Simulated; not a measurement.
Solid chlorine, treated with rVV10 (PAW).

Numerical settings: plane-wave cutoff 520 eV, 10×10×4 k mesh (along the axes of the cell as run), Fermi–Dirac smearing 0.01 eV, scalar-relativistic PAW data made under PBE.

Properties against volume:

Shape and atoms are relaxed at each volume.

```json
[
 {"V (Å³/atom)": "24.478", "P (GPa)": "0.64", "direct gap at Γ (eV)": "1.972", "c (Å)": "7.996", "a (Å)": "6.210"},
 {"V (Å³/atom)": "24.988", "P (GPa)": "0.30", "direct gap at Γ (eV)": "1.974", "c (Å)": "8.029", "a (Å)": "6.275"},
 {"V (Å³/atom)": "25.498", "P (GPa)": "0.00", "direct gap at Γ (eV)": "1.975", "c (Å)": "8.054", "a (Å)": "6.349"},
 {"V (Å³/atom)": "26.007", "P (GPa)": "-0.25", "direct gap at Γ (eV)": "1.979", "c (Å)": "8.078", "a (Å)": "6.424"},
 {"V (Å³/atom)": "26.517", "P (GPa)": "-0.46", "direct gap at Γ (eV)": "1.984", "c (Å)": "8.102", "a (Å)": "6.495"}
]
```

The gap at Γ does not follow one straight line over these volumes.

Note: the bulk modulus comes from volumes at which shape and atoms were relaxed.
